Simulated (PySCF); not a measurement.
Metal–ligand bonds in Ta(F)4–Y. Gas-phase values, no solvent. One relaxed conformer stands for each flexible species; it need not be the lowest. Multiplicities are imposed; where one is given, others were not computed. Strings in code marks are SMILES.

Level of theory: B3LYP-D3(BJ)/def2-TZVP // PBE-D3(BJ)/def2-SVP in PySCF. B3LYP has the VWN-RPA correlation part, as in Gaussian. 

```tsv
species	highest occupied spin orbital (eV)
Y = OH ([Ta(F)4(OH)])	–
Y = CH3 ([Ta(F)4(CH3)])	–
Y = OCH3 ([Ta(F)4(OCH3)])	–
free radical OH	[?]
free radical NH2 (`[NH2]`)	-8.57
free radical CH3	-6.45
free radical OCH3 (`[O]C`)	-7.51
free radical SH (`[SH]`)	-7.17
```

### Question
What belongs in the gaps?

### Answer

- free radical OH, highest occupied spin orbital (eV): -8.82
